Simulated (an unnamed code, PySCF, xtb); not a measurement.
Homolysis of single bonds, series acetyl-X. Isolated molecules, 0 K electronic values unless said otherwise. One relaxed conformer stands for each flexible species; it need not be the lowest. Strings in code marks are SMILES.

Quantity: homolytic bond dissociation enthalpy at 298 K (no spin–orbit term), in eV. The restricted reference of `CC(=O)C=O` is unstable towards unrestricted orbitals. Enthalpy corrections at 298 K come from GFN2-xTB frequencies (xtb).

Level 1: frozen-core CCSD(T)/cc-pVTZ // PBE-D3(BJ)/def2-TZVP (unnamed code)
Level 2: PBE-D3(BJ)/def2-TZVP (PySCF)
Level 3: frozen-core MP2/cc-pVTZ // PBE-D3(BJ)/def2-TZVP (unnamed code)
Level 4: HF/cc-pVTZ // PBE-D3(BJ)/def2-TZVP (unnamed code)

| species | level 1 | level 2 | level 3 | level 4 |
|---|---|---|---|---|
| C–C bond of `CC(N)=O`, giving `N[C]=O` and `[CH3]` | 3.72 | 3.70 | 3.88 | 2.68 |
| C–C bond of `CC(=O)C=O` (O–C–C–O torsion 180°), giving `C[C]=O` and `[CH]=O` | 3.12 | 3.06 | 3.25 | 2.28 |
| C–C bond of `CC(=O)[SeH]` (O–C–Se–H torsion 0°), giving `O=[C][SeH]` (O–C–Se–H torsion 180°) and `[CH3]` | 3.33 | 3.42 | 3.57 | 2.24 |
| O–C bond of `COC(C)=O` (C–O–C–O torsion 1°), giving `C[C]=O` and `C[O]` | 4.28 | 4.16 | 4.68 | 2.88 |
| C–S bond of `CC(=O)S` (O–C–S–H torsion 0°), giving `C[C]=O` and `[SH]` | 3.09 | 3.38 | 3.32 | 1.90 |
| C–Se bond of `CC(=O)[SeH]` (O–C–Se–H torsion 0°), giving `C[C]=O` and `[SeH]` | 2.73 | 2.95 | 2.93 | 1.46 |
| C–C bond of `C[C](=O)[GeH3]`, giving `O=[C][GeH3]` and `[CH3]` | 3.21 | 3.26 | 3.38 | 2.09 |
| C–C bond of `CC(=O)O` (O–C–O–H torsion 0°), giving `O=[C]O` (O–C–O–H torsion 0°) and `[CH3]` | 4.06 | 4.05 | 4.24 | 3.02 |
